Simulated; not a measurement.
Born–Oppenheimer molecular dynamics of BClH$_{6}$Si (9 atoms, charge 0, multiplicity 1). It starts at the highest image of a converged band, a first-order saddle point between two minima.

The calculation used RKS PBE-D4/def2-SVP.

- ensemble: NVE (velocity Verlet)
- time step: 0.5 fs
- steps asked: 200
- starting velocities drawn for: 300 K
- seed: 10245

First frame:

```xyz
9
Properties=species:S:1:pos:R:3
B 0.238 0.469 -0.038
H -0.401 -0.552 1.385
Cl 1.642 -0.438 -0.651
H -0.860 0.111 -0.426
Si 0.514 2.368 0.635
H 1.755 2.510 1.479
H 0.669 3.259 -0.571
H -0.661 2.868 1.437
H 0.111 -0.071 1.746
```

Question: What does the run give?

Answer: The run went to its last step.

```
steps done                                               : 200
time covered                                             : 100 fs
mean temperature over the second half                    : 260 K
spread of the potential energy over the second half      : 2.8 meV per atom
mean potential energy of the second half above the start : 4.0 meV per atom
```

The conserved energy stayed within 0.051 meV per atom of its start (net change 0.026 meV per atom), so the integration is sound. A run of 0.1 ps of so small a system gives no equilibrium averages. The orbitals stay closed-shell, which can raise the energy where a bond breaks towards radicals; this wasn't checked here.

Question: What happens to the structure?

Answer: Between its relaxed ends the band would form H2–H9 and break B1–H2, B1–H9, Si5–H9. These pairs go: H2–H9 0.79 → 0.78 Å, B1–H2 1.86 → 5.36 Å, B1–H9 1.87 → 5.45 Å, Si5–H9 2.71 → 5.66 Å. In the last frame they stand as after the step (other bonds may differ from the relaxed reactants and products). It ends as BClH4Si + H2. Pairs count as bonded within 1.25 times the sum of covalent radii (0.12 Å more for H–H). The details hang on the random start.

Question: How do temperature and energy run in time?

Answer: 
| time (fs) | T (K) | potential energy less start (eV) | conserved less start (meV/atom) |
| --- | --- | --- | --- |
| 0 | 300 | 0.000 | 0.00 |
| 5 | 207 | 0.084 | 0.03 |
| 10 | 124 | 0.160 | 0.05 |
| 15 | 196 | 0.094 | 0.03 |
| 20 | 257 | 0.039 | 0.02 |
| 25 | 242 | 0.053 | 0.02 |
| 30 | 281 | 0.017 | 0.03 |
| 35 | 319 | -0.017 | 0.03 |
| 40 | 289 | 0.011 | 0.02 |
| 45 | 230 | 0.064 | 0.02 |
| 50 | 236 | 0.058 | 0.04 |
| 55 | 299 | 0.001 | 0.02 |
| 60 | 296 | 0.004 | 0.01 |
| 65 | 248 | 0.047 | 0.04 |
| 70 | 249 | 0.046 | 0.03 |
| 75 | 276 | 0.022 | 0.02 |
| 80 | 280 | 0.018 | 0.02 |
| 85 | 230 | 0.064 | 0.03 |
| 90 | 205 | 0.086 | 0.03 |
| 95 | 259 | 0.037 | 0.01 |
| 100 | 273 | 0.025 | 0.03 |

The run took 6.7 min on 1 thread of Arm Neoverse V1, with other jobs on the host, peak memory 0.16 GiB.
